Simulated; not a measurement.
# CdCl2 (R-3m, No. 166)

The numbers are results of PBE (plane waves, PAW), not measurements.

Numerical settings: plane-wave cutoff 500 eV, scalar-relativistic PAW data made under PBE.

Cell (relaxed at this level):

```cif
data_Cd3Cl6
_chemical_formula_sum 'Cd3 Cl6'
_space_group_name_H-M_alt 'R-3m :H'
_space_group_IT_number 166
_space_group_name_Hall '-R 3 2"'
_cell_length_a 3.90737
_cell_length_b 3.90737
_cell_length_c 20.07090
_cell_angle_alpha 90.000
_cell_angle_beta 90.000
_cell_angle_gamma 120.000
loop_
_atom_site_label
_atom_site_type_symbol
_atom_site_symmetry_multiplicity
_atom_site_Wyckoff_symbol
_atom_site_fract_x
_atom_site_fract_y
_atom_site_fract_z
_atom_site_occupancy
Cd1 Cd 3 a 0.00000 0.00000 0.00000 1
Cl1 Cl 6 c 0.00000 0.00000 0.26187 1
```
(The calculation used a cell of 3 atoms; values per cell refer to that cell.)

- volume per atom = 29.49 Å³/atom
- lattice constant a = 3.907 Å
- c axis length = 20.071 Å

Note: the volume lies 18 % above that of the published cell; the cell has widely spaced layers and the level no dispersion term, so their spacing and the moduli can rest on weak binding.

Static lattice: no zero-point or thermal effects.
